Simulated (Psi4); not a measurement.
# [PHF3]+ (SMILES F[PH+](F)F): HF/6-31+G(d) (density fitting, Cartesian functions)

What is the energy change on altering one bond length of [PHF3]+ at HF/6-31+G* (density fitting, Cartesian functions)? 

The calculation is run with Psi4 1.11.

2 further runs of the same task are left out: 2 set aside as unsound or not needed.

### 1 The system as given

[PHF3]+: 5 atoms, total charge +1, spin state singlet. SMILES: `F[PH+](F)F`. Geometry: relaxed at GFN2-xTB.

Bond lengths: F1–P2 1.523 Å, P2–F3 1.524 Å, P2–F4 1.524 Å, P2–H5 1.373 Å. Angles: F1–P2–F3 103.7°, F1–P2–F4 103.7°, F3–P2–F4 103.7°, F1–P2–H5 114.8°, F3–P2–H5 114.7°, F4–P2–H5 114.8°.

### 2 The harmonic vibrations at HF/6-31+G(d) (density fitting, Cartesian functions)

Input file calc.dat:

```
memory 1.6 GB

molecule mol {
  1 1
  F     -0.656630    -0.057650     1.326690
  P      0.069480     0.083300    -0.005190
  F      0.694150    -1.289710    -0.222090
  F     -1.059590     0.131070    -1.027050
  H      0.952580     1.133000    -0.072370
  no_reorient
  no_com
}

set rotational_symmetry_number 3

energy_value, wavefunction = frequencies('scf/6-31+G*', return_wfn=True)
```

Run with:

```
psi4 calc.dat calc.out -n 1
```

calc.out:

```text
[...]
  Running in c1 symmetry.
[...]
  Nuclear repulsion =  205.959217613234301
[...]
  Multiplicity = 1
[...]
  Nalpha       = 21
  Nbeta        = 21
[...]
    Number of basis functions: 82
[...]
   @DF-RHF iter   1:  -639.26899334760094    2.25193e-01   6.41178e-03 DIIS/ADIIS
[...]
  -Total Gradient:
     Atom            X                  Y                   Z
    ------   -----------------  -----------------  -----------------
       1       -0.021311900686    -0.014403838194     0.020922807410
       2        0.048307144569     0.058179496212    -0.003542202175
       3       -0.000592329756    -0.033355667595    -0.002560736401
       4       -0.027464073392    -0.011529114322    -0.014718454066
       5        0.001061159266     0.001109123894    -0.000101414766
[...]
   @DF-RHF iter  11:  -639.39306047606840   -1.93268e-12   2.19743e-09 DIIS
[...]
  @DF-RHF Final Energy:  -639.39306047606840
   => Energetics <=
    Nuclear Repulsion Energy =            205.9592176132343013
    One-Electron Energy =               -1285.7928278205190509
    Two-Electron Energy =                 440.4405497312163220
    Total Energy =                       -639.3930604760682854
[...]
 Multipole Moments:
 ------------------------------------------------------------------------------------
     Multipole            Electronic (a.u.)      Nuclear  (a.u.)        Total (a.u.)
 ------------------------------------------------------------------------------------
 L = 1.  Multiply by 2.5417464519 to convert [e a0] to [Debye]
 Dipole X            :         14.3303258          -13.6133035            0.7170222
 Dipole Y            :         17.0400329          -16.1838224            0.8562105
 Dipole Z            :         -1.0890378            1.0350597           -0.0539781
 Magnitude           :                                                    1.1180925
[...]
  ==> Harmonic Vibrational Analysis <==
[...]
  Freq [cm^-1]                 105.9272            137.6990            138.1490
[...]
  IR activ [km/mol]             0.0000              7.3141              7.3164
[...]
  Freq [cm^-1]                 402.8264            402.9707            526.9297
[...]
  IR activ [km/mol]            26.8529             26.8535             92.5401
[...]
  Freq [cm^-1]                 967.4326            979.5419            979.8342
[...]
  IR activ [km/mol]            112.0561             4.6786              4.9157
[...]
  Freq [cm^-1]                1102.8209           1103.5170           2845.3763
[...]
  IR activ [km/mol]            260.6825            260.7736            39.6012
[...]
  Total E_0, Enthalpy at 0 [K]                                                         -639.37097814 [Eh]
[...]
  Total H, Enthalpy at  298.15 [K]                                                     -639.36416018 [Eh]
[...]
  Total G, Gibbs energy at  298.15 [K]                                                 -639.39927881 [Eh]
[...]
```

The script printed:

```text
Warning: used thermodynamics relations inappropriate for low-frequency modes: ['105.9272' '137.6990' '138.1490' '402.8264' '402.9707' '526.9297']
```

It took 36 s on 1 thread of AMD EPYC 9R45 (Zen 5), shared host; peak memory 0.34 GiB.

### 3 The distorted shape: a single-point energy at HF/6-31+G(d) (density fitting, Cartesian functions)

Input file input.json:

```json
{
 "schema_name": "qcschema_input",
 "schema_version": 1,
 "molecule": {
  "schema_name": "qcschema_molecule",
  "schema_version": 2,
  "symbols": ["F", "P", "F", "F", "H"],
  "geometry": [-1.12284314, -0.36832274, 2.46610582, 0.2493059, -0.10196584, -0.05078261, 1.31175339, -2.43719868, -0.41968928, -1.88432718, -0.01169363, -1.98181815, 1.91812304, 1.88167967, -0.17773441],
  "molecular_charge": 1,
  "molecular_multiplicity": 1,
  "fix_com": true,
  "fix_orientation": true
 },
 "driver": "energy",
 "model": {
  "method": "scf",
  "basis": "6-31+G*"
 },
 "keywords": {}
}
```

Run with:

```
psi4 --qcschema input.json -n 1 --memory 1600MB
```

stdout:

```text
[...]
  Running in c1 symmetry.
[...]
  Nuclear repulsion =  213.126064042929443
[...]
  Multiplicity = 1
[...]
  Nalpha       = 21
  Nbeta        = 21
[...]
    Number of basis functions: 82
[...]
   @DF-RHF iter   1:  -639.26032596171592    5.58161e-01   6.22461e-03 ADIIS/DIIS
[...]
   @DF-RHF iter   8:  -639.37360793728590   -3.59038e-08   3.20785e-07 DIIS
[...]
    Orbital Energies [Eh]
    ---------------------
    Doubly Occupied:
       1A    -80.484608     2A    -26.685593     3A    -26.641181
       4A    -26.641153     5A     -8.010760     6A     -5.911230
       7A     -5.907855     8A     -5.905709     9A     -2.069299
      10A     -1.956580    11A     -1.930945    12A     -1.240945
      13A     -1.123015    14A     -1.116535    15A     -1.112681
      16A     -1.021272    17A     -1.020768    18A     -0.984175
      19A     -0.967666    20A     -0.949971    21A     -0.927419
[...]
  @DF-RHF Final Energy:  -639.37360793728590
   => Energetics <=
    Nuclear Repulsion Energy =            213.1260640429294426
    One-Electron Energy =               -1299.7805909330127179
    Two-Electron Energy =                 447.2809189527972649
    Total Energy =                       -639.3736079372858967
[...]
 Multipole Moments:
 ------------------------------------------------------------------------------------
     Multipole            Electronic (a.u.)      Nuclear  (a.u.)        Total (a.u.)
 ------------------------------------------------------------------------------------
 L = 1.  Multiply by 2.5417464519 to convert [e a0] to [Debye]
 Dipole X            :         10.5519616           -9.6010408            0.9509208
 Dipole Y            :         25.3762607          -25.0027434            0.3735173
 Dipole Z            :          0.2254119           -0.3580880           -0.1326761
 Magnitude           :                                                    1.0302274
[...]
```

The result, in JSON:

```text
{
 "driver": "energy",
 "model": {
  "method": "scf",
  "basis": "6-31+G*"
 },
 "success": true,
 "return_result": -639.3736079372859,
 "properties": {
  "calcinfo_nbasis": 82,
  "calcinfo_nmo": 82,
  "calcinfo_nalpha": 21,
  "calcinfo_nbeta": 21,
  "calcinfo_natom": 5,
  "nuclear_repulsion_energy": 213.12606404292944,
  "return_energy": -639.3736079372859,
  "scf_one_electron_energy": -1299.7805909330127,
  "scf_two_electron_energy": 447.28091895279726,
  "scf_dipole_moment": [0.9509208100451723, 0.37351730825219676, -0.13267613968043146],
  "scf_total_energy": -639.3736079372859,
  "scf_iterations": 8
 }
}
```

Wall time 1.8 s (1 thread of AMD EPYC 9R45 (Zen 5), shared host); peak memory 0.21 GiB.

### 4 What came out

At HF/6-31+G* (density fitting, Cartesian functions):

```
                                                         quantity          value
                                        first shape: total energy  -639.39306 Eh
                                         first shape: HOMO energy      -25.38 eV
                                         first shape: LUMO energy       -3.78 eV
                                       first shape: HOMO–LUMO gap       21.59 eV
                          first shape: lowest harmonic wavenumber       403 cm⁻¹
                         first shape: highest harmonic wavenumber      2845 cm⁻¹
                                   first shape: zero-point energy    55.7 kJ/mol
                                    distorted shape: total energy  -639.37361 Eh
                                     distorted shape: HOMO energy      -25.24 eV
                                     distorted shape: LUMO energy       -3.49 eV
                                   distorted shape: HOMO–LUMO gap       21.75 eV
energy change with the P2–F3 bond shortened from 1.524 to 1.372 Å       0.529 eV
```

With the P2–F3 bond shortened from 1.524 to 1.372 Å the energy rises by 0.53 eV (12.2 kcal/mol). The first shape isn't relaxed at this level, so the change isn't measured from a minimum. All 9 modes (first shape) are real. The vibrations (first shape) are taken at a shape not relaxed at this level, so they aren't the harmonic values of a minimum.
